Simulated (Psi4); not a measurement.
# PH2 (SMILES [PH2]): UHF/jun-cc-pVTZ (sweep point 8)

What is the vertical electron affinity of PH2 at UHF/jun-cc-pVTZ (sweep point 8)? 

Program for the calculation: Psi4 1.11.

## 1. The molecule

PH2 has 3 atoms, charge 0, and is taken as a doublet. SMILES: `[PH2]`. Geometry: relaxed at PBE0-D4/def2-TZVP.

Bond lengths: P1–H2 1.424 Å, P1–H3 1.424 Å. Angles: H2–P1–H3 91.5°.

## 2. A single-point energy at UHF/jun-cc-pVTZ (sweep point 8)

The input, job.py:

```python
import psi4

psi4.set_memory(1600000000)
psi4.set_num_threads(1)
psi4.set_output_file('run.log', False)

geom = psi4.geometry("""
0 2
P      0.525730    -0.309370     0.258210
H      0.114640     1.051490     0.176750
H     -0.640370    -0.742120    -0.434970
units angstrom
symmetry c1
""")

options = {'reference': 'uhf', 'puream': True, 'scf_type': 'pk', 'maxiter': 100}
psi4.set_options(options)

e, wfn = psi4.energy('scf/jun-cc-pVTZ', return_wfn=True)
print(f'total energy {e:.8f} hartree = {e * 27.211386:.5f} eV')
for k, v in sorted(psi4.core.scalar_variables().items()):
    print(f'{k:45s} {v:18.10f}')
```

Started as:

```
$ python job.py
```

run.log:

```text
[...]
  Running in c1 symmetry.
[...]
  Nuclear repulsion =   11.408385682516982
[...]
  Multiplicity = 2
[...]
  Nalpha       = 9
  Nbeta        = 8
[...]
    Number of basis functions: 71
[...]
   @UHF iter   1:  -341.86361295588478   -4.81047e-01   2.26303e-03 ADIIS/DIIS
[...]
   @UHF iter   8:  -341.88727377891166   -4.30497e-08   4.44934e-07 DIIS
[...]
   @S^2 Observed:                7.694241519E-01
[...]
    Orbital Energies [Eh]
    ---------------------
    Alpha Occupied:
       1A    -79.960014     2A     -7.502728     3A     -5.407205
       4A     -5.393158     5A     -5.391649     6A     -0.855677
       7A     -0.522315     8A     -0.430654     9A     -0.377048
    Alpha Virtual:
      10A      0.071437    11A      0.076007    12A      0.086424
      13A      0.087464    14A      0.143028    15A      0.172262
      16A      0.197142    17A      0.200230    18A      0.202050
      19A      0.288474    20A      0.319980    21A      0.390370
      22A      0.448569    23A      0.494629    24A      0.545293
      25A      0.550216    26A      0.563015    27A      0.569844
[...]
  @UHF Final Energy:  -341.88727377891166
   => Energetics <=
    Nuclear Repulsion Energy =             11.4083856825169825
    One-Electron Energy =                -495.4405666883929484
    Two-Electron Energy =                 142.1449072269642500
    Total Energy =                       -341.8872737789116627
  UHF NO Occupations:
  HONO-2 :    7  A 1.9993424
  HONO-1 :    8  A 1.9913041
[...]
 Multipole Moments:
 ------------------------------------------------------------------------------------
     Multipole            Electronic (a.u.)      Nuclear  (a.u.)        Total (a.u.)
 ------------------------------------------------------------------------------------
 L = 1.  Multiply by 2.5417464519 to convert [e a0] to [Debye]
 Dipole X            :          1.3720789           -1.5940472           -0.2219683
 Dipole Y            :         -0.7288247            0.8467280            0.1179033
 Dipole Z            :         -0.0000000            0.0000000           -0.0000000
 Magnitude           :                                                    0.2513386
[...]
```

The script printed:

```text
total energy -341.88727378 hartree = -9303.22658 eV
CURRENT ENERGY                                   -341.8872737789
CURRENT REFERENCE ENERGY                         -341.8872737789
DD SOLVATION ENERGY                                 0.0000000000
HF KINETIC ENERGY                                 341.8520262274
HF POTENTIAL ENERGY                              -683.7393000063
HF TOTAL ENERGY                                  -341.8872737789
HF VIRIAL RATIO                                     2.0001031076
NUCLEAR REPULSION ENERGY                           11.4083856825
ONE-ELECTRON ENERGY                              -495.4405666884
PCM POLARIZATION ENERGY                             0.0000000000
PE ENERGY                                           0.0000000000
SCF ITERATION ENERGY                             -341.8872737789
SCF ITERATIONS                                      8.0000000000
SCF TOTAL ENERGY                                 -341.8872737789
TWO-ELECTRON ENERGY                               142.1449072270
```

It took 3.9 s on 1 thread of Intel Xeon at 2.70GHz, shared host; peak memory 0.43 GiB.

## 3. The singlet anion

The input, job.py:

```python
import psi4

psi4.set_memory('1600 MB')
psi4.set_num_threads(1)
psi4.set_output_file('psi4.out', False)

geom = psi4.geometry("""
-1 1
P      0.525730    -0.309370     0.258210
H      0.114640     1.051490     0.176750
H     -0.640370    -0.742120    -0.434970
symmetry c1
""")

psi4.set_options(dict(basis='jun-cc-pVTZ', puream=True, scf_type='pk'))

e, wfn = psi4.energy("scf", return_wfn=True)
print(f'total energy {e:.8f} hartree = {e * 27.211386:.5f} eV')
for k, v in sorted(psi4.core.scalar_variables().items()):
    print(f'{k:45s} {v:18.10f}')
```

Started as:

```
$ python job.py
```

psi4.out:

```text
Psi4 1.11 release

   => Loading Basis Set <=

    Name: JUN-CC-PVTZ
    Role: ORBITAL
    Keyword: BASIS

         ---------------------------------------------------------
                                   SCF
                              RHF Reference
                        1 Threads,   1525 MiB Core
         ---------------------------------------------------------

  ==> Geometry <==

    Molecular point group: c1
    Full point group: Cs

    Geometry (in Angstrom), charge = -1, multiplicity = 1:

       Center              X                  Y                   Z               Mass
    ------------   -----------------  -----------------  -----------------  -----------------
         P            0.053614617855    -0.028479080035    -0.000000000000    30.973761998420
         H           -0.345407113057     1.338397767951    -0.000000000000     1.007825032230
         H           -1.302345582071    -0.463142422308     0.000000000000     1.007825032230

  Running in c1 symmetry.

  Rotational constants: A =      9.02270  B =      8.03923  C =      4.25131 [cm^-1]
  Rotational constants: A = 270493.81723  B = 241010.12787  C = 127451.11763 [MHz]
  Nuclear repulsion =   11.408385682516982

  Charge       = -1
  Multiplicity = 1
  Electrons    = 18
  Nalpha       = 9
  Nbeta        = 9

  ==> Algorithm <==

  SCF Algorithm Type is PK.
  DIIS enabled.
  MOM disabled.
  Fractional occupation disabled.
  Guess Type is SAD.
  Energy threshold   = 1.00e-06
  Density threshold  = 1.00e-06
  Integral threshold = 1.00e-12

  ==> Primary Basis <==

  Basis Set: JUN-CC-PVTZ
    Blend: JUN-CC-PVTZ
    Number of shells: 27
    Number of basis functions: 71
    Number of Cartesian functions: 79
    Spherical Harmonics?: true
    Max angular momentum: 3

  ==> Integral Setup <==

  Using in-core PK algorithm.
   Calculation information:
      Number of atoms:                   3
      Number of AO shells:              27
      Number of primitives:             79
      Number of atomic orbitals:        79
      Number of basis functions:        71

      Integral cutoff                 1.00e-12
      Number of threads:                 1

  Performing in-core PK
  Using 6535692 doubles for integral storage.
  We computed 71631 shell quartets total.
  Whereas there are 71631 unique shell quartets.

  ==> DiskJK: Disk-Based J/K Matrices <==

    J tasked:                  Yes
    K tasked:                  Yes
    wK tasked:                  No
    Memory [MiB]:             1144
    Schwarz Cutoff:          1E-12

  Minimum eigenvalue in the overlap matrix is 3.4320931244E-03.
  Reciprocal condition number of the overlap matrix is 6.6558611654E-04.
    Using symmetric orthogonalization.

  ==> Pre-Iterations <==

  SCF Guess: Superposition of Atomic Densities via on-the-fly atomic UHF (no occupation information).

   -------------------------
    Irrep   Nso     Nmo
   -------------------------
     A         71      71
   -------------------------
    Total      71      71
   -------------------------

  ==> Iterations <==

                        Total Energy        Delta E     RMS |[F,P]|

   @RHF iter SAD:  -341.38256595356648   -3.41383e+02   0.00000e+00
   @RHF iter   1:  -341.81112977080039   -4.28564e-01   4.27199e-03 ADIIS/DIIS
   @RHF iter   2:  -341.87810332315615   -6.69736e-02   1.91249e-03 ADIIS/DIIS
   @RHF iter   3:  -341.88819713542762   -1.00938e-02   2.91180e-04 ADIIS/DIIS
   @RHF iter   4:  -341.88912955267409   -9.32417e-04   7.41107e-05 DIIS
   @RHF iter   5:  -341.88921068280104   -8.11301e-05   1.19744e-05 DIIS
   @RHF iter   6:  -341.88921314296067   -2.46016e-06   3.10647e-06 DIIS
   @RHF iter   7:  -341.88921333056510   -1.87604e-07   8.72715e-07 DIIS
  Energy and wave function converged.

  ==> Post-Iterations <==

    Orbital Energies [Eh]
    ---------------------

    Doubly Occupied:

       1A    -79.676084     2A     -7.218396     3A     -5.112279
       4A     -5.111571     5A     -5.110856     6A     -0.561478
       7A     -0.268712     8A     -0.165477     9A     -0.044812

    Virtual:

      10A      0.216808    11A      0.222545    12A      0.247824
      13A      0.247825    14A      0.351172    15A      0.385585
      16A      0.394990    17A      0.400562    18A      0.402840
      19A      0.480781    20A      0.505395    21A      0.597037
      22A      0.681400    23A      0.757504    24A      0.778553
      25A      0.786664    26A      0.813179    27A      0.832935
      28A      0.839593    29A      0.866083    30A      1.025408
      31A      1.116553    32A      1.215119    33A      1.260979
      34A      1.295125    35A      1.341237    36A      1.505795
      37A      1.646194    38A      1.842316    39A      1.896616
      40A      1.921149    41A      1.927866    42A      1.982697
      43A      1.997366    44A      2.078688    45A      2.083262
      46A      2.097236    47A      2.137355    48A      2.232611
      49A      2.252355    50A      2.599620    51A      2.733454
      52A      3.009361    53A      3.156219    54A      3.253836
      55A      3.717593    56A      3.781706    57A      3.788212
      58A      3.904606    59A      4.108162    60A      4.170899
      61A      4.178384    62A      4.196965    63A      4.315327
      64A      4.469361    65A      4.501699    66A      4.510878
      67A      4.726744    68A      4.747837    69A      4.767437
      70A      5.272019    71A      5.921944

    Final Occupation by Irrep:
              A
    DOCC [     9 ]
    NA   [     9 ]
    NB   [     9 ]

  @RHF Final Energy:  -341.88921333056510

   => Energetics <=

    Nuclear Repulsion Energy =             11.4083856825169825
    One-Electron Energy =                -500.0557816836110874
    Two-Electron Energy =                 146.7581826705290098
    Total Energy =                       -341.8892133305650987

Computation Completed

Properties will be evaluated at   0.000000,   0.000000,   0.000000 [a0]

Properties computed using the SCF density matrix

 Multipole Moments:

 ------------------------------------------------------------------------------------
     Multipole            Electronic (a.u.)      Nuclear  (a.u.)        Total (a.u.)
 ------------------------------------------------------------------------------------

 L = 1.  Multiply by 2.5417464519 to convert [e a0] to [Debye]
 Dipole X            :          1.4590169           -1.5940472           -0.1350302
 Dipole Y            :         -0.7750055            0.8467280            0.0717224
 Dipole Z            :         -0.0000000            0.0000000           -0.0000000
 Magnitude           :                                                    0.1528963

 ------------------------------------------------------------------------------------

	total time  =          2 seconds =       0.03 minutes
```

On the terminal:

```text
total energy -341.88921333 hartree = -9303.27935 eV
CURRENT ENERGY                                   -341.8892133306
CURRENT REFERENCE ENERGY                         -341.8892133306
DD SOLVATION ENERGY                                 0.0000000000
HF KINETIC ENERGY                                 341.8961060369
HF POTENTIAL ENERGY                              -683.7853193674
HF TOTAL ENERGY                                  -341.8892133306
HF VIRIAL RATIO                                     1.9999798398
NUCLEAR REPULSION ENERGY                           11.4083856825
ONE-ELECTRON ENERGY                              -500.0557816836
PCM POLARIZATION ENERGY                             0.0000000000
PE ENERGY                                           0.0000000000
SCF ITERATION ENERGY                             -341.8892133306
SCF ITERATIONS                                      7.0000000000
SCF TOTAL ENERGY                                 -341.8892133306
TWO-ELECTRON ENERGY                               146.7581826705
```

It took 3.9 s on 1 thread of Intel Xeon at 2.70GHz, shared host; peak memory 0.43 GiB.

## 4. What came out

Level: UHF/jun-cc-pVTZ (sweep point 8).

| quantity | value |
| --- | --- |
| doublet PH2: total energy | -341.88727 Eh |
| doublet PH2: dipole moment | 0.64 D |
| doublet PH2: HOMO energy (highest over α and β) | -10.26 eV |
| doublet PH2: LUMO energy (lowest over α and β) | 0.56 eV |
| doublet PH2: ⟨S²⟩ | 0.769 |
| singlet anion: total energy | -341.88921 Eh |
| singlet anion: HOMO energy | -1.22 eV |
| singlet anion: LUMO energy | 5.90 eV |
| singlet anion: HOMO–LUMO gap (to an unbound level, set by the basis) | 7.12 eV |
| vertical electron affinity (to the singlet anion) | 0.053 eV |

In words: At fixed nuclei the extra electron is bound by 0.05 eV (5.1 kJ/mol).
